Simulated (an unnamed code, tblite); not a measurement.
Two members of one family (Cn), computed with the unnamed code in the gas phase. The two geometries come from different levels. Binding counts from free atoms in the multiplicity of their measured ground term, without zero-point energy. Singlets are spin-restricted. The structures are stationary points that may keep the symmetry of their start. Remarks come from the PBE and PBE0 runs and from stability tests at other levels; not every state was tested.

First: C5 (singlet, charge 0, PBE-D4/def2-SVP geometry).

Cartesian coordinates in Å:
```
C -0.0002 -0.0007 0.0009
C 2.4151 0.6488 0.7279
C -2.4151 -0.6473 -0.7283
C -1.2030 -0.3250 -0.3641
C 1.2032 0.3242 0.3636
```

| level | HOMO (eV) | LUMO (eV) | gap (eV) | binding per atom (eV) |
| --- | --- | --- | --- | --- |
| LDA (SPW92)/def2-TZVP | -8.00 | -5.92 | 2.08 | 6.41 |
| PBE-D4/def2-TZVP | -7.94 | -5.67 | 2.28 | 5.76 |
| r2SCAN-D4/def2-TZVP | -8.37 | -5.61 | 2.76 | 5.39 |
| PBE0-D4/def2-TZVP | -9.25 | -4.92 | 4.33 | 5.42 |
| PBE0-D4/def2-TZVPD | -9.26 | -4.92 | 4.33 | 5.42 |

The relaxed triplet lies at 1.83 eV (r2SCAN-D4/def2-TZVP) to 1.96 eV (RPA@PBE/def2-TZVP) from the singlet. The relaxed quintet lies at 2.44 eV (r2SCAN-D4/def2-TZVP) to 3.81 eV (RPA@PBE/def2-TZVP) from the singlet. Remarks: spin-contaminated (⟨S²⟩ up to 2.23) (triplet), spin-contaminated (⟨S²⟩ up to 6.25) (quintet).

Second: C6 (singlet, charge 0, PBE0-D4/def2-SVP geometry).

```tsv
atom	x (Å)	y (Å)	z (Å)
C1	0.466	0.633	-1.248
C2	0.146	-0.605	-0.899
C3	-0.346	-0.469	0.925
C4	-0.197	0.817	1.213
C5	-0.270	-1.450	0.036
C6	0.200	1.074	-0.026
```

Task: Estimate how these quantities change from the first to the second (second minus first).

Result: 
```
                level  Δ HOMO (eV)  Δ LUMO (eV)  Δ gap (eV)  Δ binding per atom (eV)
LDA (SPW92)/def2-TZVP         0.27         0.58        0.30                     0.29
     PBE-D4/def2-TZVP         0.38         0.41        0.04                     0.13
  r2SCAN-D4/def2-TZVP         0.53         0.31       -0.21                     0.12
    PBE0-D4/def2-TZVP         0.51         0.45       -0.05                     0.16
   PBE0-D4/def2-TZVPD         0.50         0.45       -0.05                     0.16
```

Cost: 45 timed runs behind this (inputs of 5 to 6 atoms) took up to 24 s of wall time each (median 1.6 s), on 1 to 4 threads of Arm Neoverse V1 or Arm Neoverse V2. For example: PBE-D4/def2-SVP relaxation in the unnamed code (5 atoms), 1.3 s on 4 threads; PBE-D4/def2-TZVP single point in the unnamed code (6 runs, 5 to 6 atoms), 0.75 to 16 s each on 2 to 4 threads; r2SCAN-D4/def2-TZVP single point in the unnamed code (5 runs, 5 to 6 atoms), 1.6 to 23 s each on 2 to 4 threads; PBE0-D4/def2-SVP relaxation in the unnamed code (6 atoms), 24 s on 2 threads. The times give a sense of scale, and aren't a controlled comparison. The hosts were shared, and the unnamed code was a development build.
